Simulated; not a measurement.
One change: `CO/C(S)=C/N` becomes `C/C(S)=C/N`.

PBE0-D4/def2-TZVP geometries, multiplicity 1. Each molecule was computed in one conformer, which needn't be the lowest.

```json
{"property": "LUMO energy (PBE0/def2-TZVPP) / eV", "`CO/C(S)=C/N`": "0.28"}
{"property": "size of the dipole moment (ωB97M-V/def2-TZVPP) / D", "`CO/C(S)=C/N`": "1.64"}
{"property": "HOMO energy (B3LYP/def2-TZVPP) / eV", "`CO/C(S)=C/N`": "-5.62"}
{"property": "HOMO–LUMO gap (ωB97M-V/def2-TZVPP) / eV", "`CO/C(S)=C/N`": "10.15"}
{"property": "HOMO–LUMO gap (B3LYP/def2-TZVPP) / eV", "`CO/C(S)=C/N`": "5.64"}
{"property": "HOMO–LUMO gap (PBE/def2-TZVPP) / eV", "`CO/C(S)=C/N`": "4.02"}
```

Give the same properties after the change, and the shifts. (Estimate.)

Computed: 
```
                                          property  `C/C(S)=C/N`  shift
                LUMO energy (PBE0/def2-TZVPP) / eV          0.32   0.04
size of the dipole moment (ωB97M-V/def2-TZVPP) / D          1.83   0.19
               HOMO energy (B3LYP/def2-TZVPP) / eV         -5.73  -0.11
           HOMO–LUMO gap (ωB97M-V/def2-TZVPP) / eV         10.29   0.14
             HOMO–LUMO gap (B3LYP/def2-TZVPP) / eV          5.80   0.16
               HOMO–LUMO gap (PBE/def2-TZVPP) / eV          4.21   0.19
```

Dipoles are sizes alone; their direction can turn.

B3LYP here is the variant with VWN-RPA as its local correlation; programs differ in this.

Positive LUMOs are unbound, so they and the gaps depend on the basis.

Wall times of runs on species here (12 to 13 atoms): PBE0-D4/def2-TZVPP single point (2 runs), 2.7 to 3 s each on 2 to 4 threads, plus one NVIDIA H100 GPU for one of the runs; PBE0-D4/def2-TZVP relaxation (2 runs), 14 to 30 s each on 2 to 4 threads, plus one NVIDIA H100 GPU for one of the runs. They ran on AMD EPYC 7R13 or Arm Neoverse V1. The hosts and some GPUs were shared with other jobs. The program was a development build.
